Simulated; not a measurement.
**Al₂H₂ (triplet): inputs that go wrong at distance Al1–H3 = 2.164 Å**

2 inputs are run for Al₂H₂ (triplet) as typed; the log has to tell whether the result can be used and what must change.

The runs use an electronic-structure code, Gaussian basis; the settings change from run to run.

17 further runs of the same task are left out: 15 that didn't finish, 2 set aside as unsound or not needed.

### Step 1. What is computed

The geometry derives from a PBE0/def2-TZVP stationary point (not a proven minimum). One bond is set to the value named and the two fragments are kept rigid.

4 atoms, charge 0, spin multiplicity 3.

Atoms are counted from 1 here; the program's logs count them from 0.

Bond lengths: Al1–Al2 2.545 Å, Al1–H4 1.589 Å. Angles: Al2–Al1–H4 116.8°.

### Step 2. Attempt 1

File in.yaml:

```yaml
crystal:
  periodic: [false, false, false]
  atoms:
    - {symbol: Al, position_ang: [0.000000, -0.009249, -1.196292]}
    - {symbol: Al, position_ang: [0.000000, -0.009249, 1.348808]}
    - {symbol: H, position_ang: [0.000000, 1.922846, -2.170921]}
    - {symbol: H, position_ang: [0.000000, -1.427649, -1.911792]}
basis:
  gaussian: {orbitals: def2-SVP, point_charges: [{charge: -1.00, position_ang: [3.826, -0.419, -0.846]}]}
magnetization: {spin_polarized: false, initial_magnetization: 2}
hamiltonian: {xc: pbe0}
correlation: {active_space: {window: {electrons: 4, orbitals: 4}}}
```

Launch:

```sh
> dft run in.yaml --threads 1 --pin off --events-out ev --progress --plain --max-ram 2393MiB
```

Log:

```text
Error: invalid value for `correlation.active_space`: it starts from restricted Hartree–Fock orbitals; set hamiltonian.xc: hf without magnetization.spin_polarized
```

Wall time 0.03 s (1 thread of Intel Xeon 6975P-C, shared host).

**Diagnosis.** The run was refused. An active space is asked on a functional's orbitals. To mend it, start from Hartree-Fock.

### Step 3. Attempt 2

File in.yaml:

```yaml
crystal:
  periodic: [false, false, false]
  atoms:
    - {symbol: Al, position_ang: [0.000000, -0.009249, -1.196292]}
    - {symbol: Al, position_ang: [0.000000, -0.009249, 1.348808]}
    - {symbol: H, position_ang: [0.000000, 1.922846, -2.170921]}
    - {symbol: H, position_ang: [0.000000, -1.427649, -1.911792]}
basis:
  gaussian: {orbitals: 6-31G}
magnetization: {spin_polarized: false, initial_magnetization: 2}
correlation: {active_space: {window: {electrons: 4, orbitals: 4}, states: [{multiplicity: 3, weights: [1, 1]}], root: 2}}
```

The command is unchanged.

Log:

```text
Error: the active space averages no state 2, counted from zero
```

Wall time 0.03 s (1 thread of Intel Xeon 6975P-C, shared host).

Diagnosis: The run was refused. The root asked for lies beyond the states averaged. Fix: average more states or name a lower root.

### Step 4. How the runs ended

| attempt | level | ended | cause | time |
| --- | --- | --- | --- | --- |
| 1 | CASSCF(4,4)/def2-SVP | refused | an active space is asked on a functional's orbitals | 0.03 s |
| 2 | CASSCF(4,4)/6-31G | refused | the root asked for lies beyond the states averaged | 0.03 s |

2 refused.
